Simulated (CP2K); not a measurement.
# UMP2/STO-3G (lebedev grid 110, ngrids 5, radial grid 75) run of N2H3 (hydrazinyl radical)

What is the vertical electron affinity of N2H3 (hydrazinyl radical) at UMP2/STO-3G (lebedev grid 110, ngrids 5, radial grid 75)? 

The calculation is run with CP2K 2026.2.

1 further run of the same task is left out (set aside as unsound or not needed). Runs told in other sessions of the task aren't counted.

**1. The system as given**

N2H3: 5 atoms, total charge 0, spin state doublet. SMILES: `[NH]N`. Geometry: relaxed at PBE0-D4/def2-TZVP. This is one conformer, not always the lowest.

Bond lengths: N1–N2 1.338 Å, N1–H3 1.021 Å, N2–H4 1.008 Å, N2–H5 1.012 Å. Angles: N1–N2–H4 113.9°, N1–N2–H5 120.9°, N2–N1–H3 106.1°, H4–N2–H5 114.6°.

**2. A single-point energy at UMP2/STO-3G (lebedev grid 110, ngrids 5, radial grid 75)**

calc.inp reads:

```
&GLOBAL
   PROJECT calc
   RUN_TYPE ENERGY
   PRINT_LEVEL MEDIUM
&END GLOBAL

&FORCE_EVAL
   METHOD QUICKSTEP
   &DFT
      BASIS_SET_FILE_NAME ./sto_3g.basis
      POTENTIAL_FILE_NAME POTENTIAL
      CHARGE 0
      MULTIPLICITY 2
      SPIN_POLARIZED T
      &QS
         METHOD GAPW
         EPS_DEFAULT 1.0E-10
      &END QS
      # plane-wave cutoff in Ry
      &MGRID
         CUTOFF 250
         REL_CUTOFF 40
         NGRIDS 5
      &END MGRID
      # cluster boundary conditions
      &POISSON
         PERIODIC NONE
         POISSON_SOLVER MULTIPOLE
      &END POISSON
      # self-consistent field
      &SCF
         SCF_GUESS ATOMIC
         EPS_SCF 1.0E-06
         MAX_SCF 60
         ADDED_MOS 3
         &DIAGONALIZATION
            ALGORITHM STANDARD
         &END DIAGONALIZATION
         &MIXING
            METHOD DIRECT_P_MIXING
            ALPHA 0.4
         &END MIXING
      &END SCF
      &XC
         &XC_FUNCTIONAL NONE
         &END XC_FUNCTIONAL
         &HF
            FRACTION 1
            &SCREENING
               EPS_SCHWARZ 1.0E-09
               SCREEN_ON_INITIAL_P F
            &END SCREENING
            &INTERACTION_POTENTIAL
               POTENTIAL_TYPE COULOMB
            &END INTERACTION_POTENTIAL
            &MEMORY
               MAX_MEMORY 1050
            &END MEMORY
         &END HF
         &WF_CORRELATION
            &MP2
               METHOD DIRECT_CANONICAL
            &END MP2
            MEMORY 900
         &END WF_CORRELATION
      &END XC
      &PRINT
         &MOMENTS
            PERIODIC F
            REFERENCE COM
            MAX_MOMENT 1
         &END MOMENTS
         &MO ON
            ENERGIES T
            OCCUPATION_NUMBERS T
            NDIGITS 6
            &EACH
               QS_SCF 0
            &END EACH
            ADD_LAST NUMERIC
         &END MO
         &HIRSHFELD OFF
         &END HIRSHFELD
      &END PRINT
   &END DFT
   # atoms, cell and kinds
   &SUBSYS
      # box in angstrom
      &CELL
         ABC [angstrom] 11.8 11.9 11.5
         PERIODIC NONE
      &END CELL
      &COORD
         N     -0.187600    -0.818050     0.454040
         N     -0.128660     0.235610    -0.368450
         H      0.759840    -0.951450     0.811270
         H     -1.030950     0.592300    -0.640030
         H      0.587360     0.941580    -0.256830
      &END COORD
      &TOPOLOGY
         &CENTER_COORDINATES
         &END CENTER_COORDINATES
      &END TOPOLOGY
      &KIND N
         BASIS_SET STO-3G
         POTENTIAL ALL
         LEBEDEV_GRID 110
         RADIAL_GRID 75
      &END KIND
      &KIND H
         BASIS_SET STO-3G
         POTENTIAL ALL
         LEBEDEV_GRID 110
         RADIAL_GRID 75
      &END KIND
   &END SUBSYS
&END FORCE_EVAL
```

Run with:

```sh
$ OMP_NUM_THREADS=1 cp2k.psmp calc.inp > calc.out
```

Output:

```text
CP2K| version string:                                       CP2K version 2026.2
[...]
 GLOBAL| Method name                                                        CP2K
[...]
 GLOBAL| Run type                                                         ENERGY
[...]
 DFT| Spin unrestricted (spin-polarized) Kohn-Sham calculation               UKS
 DFT| Multiplicity                                                             2
[...]
 DFT| Charge                                                                   0
[...]
 QS| Method:                                                                GAPW
[...]
 QS| Density cutoff [a.u.]:                                                125.0
[...]
 QS| Relative density cutoff [a.u.]:                                        20.0
[...]
                             - Atoms:                                          5
[...]
                             - Spherical basis functions:                     13
[...]
 Number of electrons:                                                          9
[...]
     1 P_Mix/Diag. 0.40E+00    0.4     0.41077439      -108.9602266048 -1.09E+02
[...]
    23 DIIS/Diag.  0.51E-06    0.5     0.00000054      -109.1448604741 -2.30E-12
  *** SCF run converged in    23 steps ***
[...]
  Overlap energy of the core charge distribution:               0.00000058188661
  Self energy of the core charge distribution:                -99.83057536297737
  Core Hamiltonian energy:                                    -12.00615364672871
  Hartree energy:                                              35.90515673006452
  Exchange-correlation energy:                                  0.00000000000000
  Hartree-Fock Exchange energy:                               -14.39603707081065
[...]
  Ideal and single determinant S**2 :                    0.750000       0.755257
[...]
                     Mulliken Population Analysis
 #  Atom  Element  Kind  Atomic population (alpha,beta) Net charge  Spin moment
       1     N        1         4.072007     3.099488    -0.171494     0.972519
       2     N        1         3.727933     3.622622    -0.350555     0.105311
       3     H        2         0.397050     0.464036     0.138914    -0.066986
       4     H        2         0.396355     0.404667     0.198978    -0.008312
       5     H        2         0.406655     0.409188     0.184157    -0.002532
 # Total charge and spin        9.000000     8.000000     0.000000     1.000000
[...]
  Dipole moment [Debye]
    X=  0.1050111E+01 Y=  0.1880674E+01 Z=  0.1093634E+00  Total=      2.1567635
[...]
 ENERGY| Total FORCE_EVAL ( QS ) energy [hartree]           -109.221766530305317
[...]
```

It took 14 s on 1 thread of Intel Xeon 6975P-C (Granite Rapids), shared host; peak memory 0.8 GiB.

**3. The singlet anion at the same level**

gas.inp reads:

```
&GLOBAL
 PROJECT gas
 RUN_TYPE ENERGY
 PRINT_LEVEL MEDIUM
&END GLOBAL

&FORCE_EVAL
 METHOD Quickstep
 &DFT
  BASIS_SET_FILE_NAME ./sto_3g.basis
  POTENTIAL_FILE_NAME POTENTIAL
  CHARGE -1
  &QS
   METHOD GAPW
   EPS_DEFAULT 1.0E-10
  &END QS
  ! real-space grids
  &MGRID
   CUTOFF 250
   REL_CUTOFF 40
   NGRIDS 5
  &END MGRID
  ! no periodic images
  &POISSON
   PERIODIC NONE
   POISSON_SOLVER MULTIPOLE
  &END POISSON
  ! SCF settings
  &SCF
   SCF_GUESS ATOMIC
   EPS_SCF 1.0E-06
   MAX_SCF 50
   &OT
    MINIMIZER DIIS
    PRECONDITIONER FULL_ALL
   &END OT
   &OUTER_SCF
    EPS_SCF 1.0E-06
    MAX_SCF 10
   &END OUTER_SCF
  &END SCF
  &XC
   &XC_FUNCTIONAL NONE
   &END XC_FUNCTIONAL
   ! exact exchange
   &HF
    FRACTION 1
    &SCREENING
     EPS_SCHWARZ 1.0E-09
    &END SCREENING
    &MEMORY
     MAX_MEMORY 1050
    &END MEMORY
   &END HF
   ! correlation from orbitals
   &WF_CORRELATION
    &MP2
     METHOD DIRECT_CANONICAL
    &END MP2
    MEMORY 900
   &END WF_CORRELATION
  &END XC
  &PRINT
   &MOMENTS
    PERIODIC F
    REFERENCE COM
    MAX_MOMENT 1
   &END MOMENTS
   &MO_CUBES
    NLUMO 5
    NHOMO -1
    WRITE_CUBE F
   &END MO_CUBES
   &HIRSHFELD OFF
   &END HIRSHFELD
  &END PRINT
 &END DFT
 &SUBSYS
  ! box in angstrom
  &CELL
   ABC 11.8 11.9 11.5
   PERIODIC NONE
  &END CELL
  &COORD
   N     -0.187600    -0.818050     0.454040
   N     -0.128660     0.235610    -0.368450
   H      0.759840    -0.951450     0.811270
   H     -1.030950     0.592300    -0.640030
   H      0.587360     0.941580    -0.256830
  &END COORD
  &TOPOLOGY
   &CENTER_COORDINATES
   &END CENTER_COORDINATES
  &END TOPOLOGY
  &KIND N
   BASIS_SET STO-3G
   POTENTIAL ALL
   LEBEDEV_GRID 110
   RADIAL_GRID 75
  &END KIND
  &KIND H
   BASIS_SET STO-3G
   POTENTIAL ALL
   LEBEDEV_GRID 110
   RADIAL_GRID 75
  &END KIND
 &END SUBSYS
&END FORCE_EVAL
```

Run with:

```sh
$ OMP_NUM_THREADS=1 cp2k.psmp -i gas.inp -o gas.out
```

Output:

```text
CP2K| version string:                                       CP2K version 2026.2
[...]
 GLOBAL| Method name                                                        CP2K
[...]
 GLOBAL| Run type                                                         ENERGY
[...]
 DFT| Spin restricted Kohn-Sham (RKS) calculation                            RKS
 DFT| Multiplicity                                                             1
[...]
 DFT| Charge                                                                  -1
[...]
 QS| Method:                                                                GAPW
[...]
 QS| Density cutoff [a.u.]:                                                125.0
[...]
 QS| Relative density cutoff [a.u.]:                                        20.0
[...]
                             - Atoms:                                          5
[...]
                             - Spherical basis functions:                     13
[...]
 Number of electrons:                                                         18
[...]
     1 OT DIIS     0.15E+00    0.4     0.37915545      -105.7415664630 -1.06E+02
[...]
    26 OT DIIS     0.15E+00    0.3     0.00000061      -108.8512656669 -1.33E-10
  *** SCF run converged in    26 steps ***
[...]
  Overlap energy of the core charge distribution:               0.00000058188661
  Self energy of the core charge distribution:                -99.83057536297737
  Core Hamiltonian energy:                                    -10.55757979903090
  Hartree energy:                                              35.21212230391523
  Exchange-correlation energy:                                  0.00000000000000
  Hartree-Fock Exchange energy:                               -14.95074306567480
[...]
                     Mulliken Population Analysis
 #  Atom  Element  Kind  Atomic population                           Net charge
       1     N        1          7.617520                             -0.617520
       2     N        1          7.403576                             -0.403576
       3     H        2          1.085343                             -0.085343
       4     H        2          0.935114                              0.064886
       5     H        2          0.958447                              0.041553
 # Total charge                             18.000000                 -1.000000
[...]
  Dipole moment [Debye]
    X=  0.4287991E+00 Y=  0.2752840E+01 Z= -0.9396855E+00  Total=      2.9402389
[...]
 HOMO - LUMO gap [eV] :   18.680356
[...]
 ENERGY| Total FORCE_EVAL ( QS ) energy [hartree]           -108.918421485749249
[...]
```

Run time: 12 s. Hardware: 1 thread of Intel Xeon 6975P-C (Granite Rapids), shared host; peak memory 0.76 GiB.

**4. Summary of results**

At UMP2/STO-3G (lebedev grid 110, ngrids 5, radial grid 75):

```
                                                                quantity          value
                                              doublet N2H3: total energy  -109.22177 Eh
   doublet N2H3: dipole moment (of the density that the program reports)         2.16 D
doublet N2H3: HOMO energy (Hartree–Fock orbitals) (highest over α and β)       -7.60 eV
 doublet N2H3: LUMO energy (Hartree–Fock orbitals) (lowest over α and β)        9.50 eV
                                        doublet N2H3: correlation energy      -76.9 mEh
                         doublet N2H3: ⟨S²⟩ of the reference determinant          0.755
                                             singlet anion: total energy  -108.91842 Eh
                      singlet anion: HOMO energy (Hartree–Fock orbitals)        6.56 eV
                      singlet anion: LUMO energy (Hartree–Fock orbitals)       25.24 eV
    singlet anion: HOMO–LUMO gap (to an unbound level, set by the basis)       18.68 eV
                                       singlet anion: correlation energy      -67.2 mEh
                       vertical electron affinity (to the singlet anion)      -8.254 eV
```

**Reading.** The anion lies 8.25 eV (796 kJ/mol) above the neutral: the electron isn't bound at this level, and such a value depends on the basis. Without diffuse functions anions come out too high. In a minimal basis such a difference can be off by several eV, whatever the method. The HOMO (singlet anion) lies at positive energy, 6.56 eV: the electron is unbound at this level or held by a compact basis; values depend on the basis.
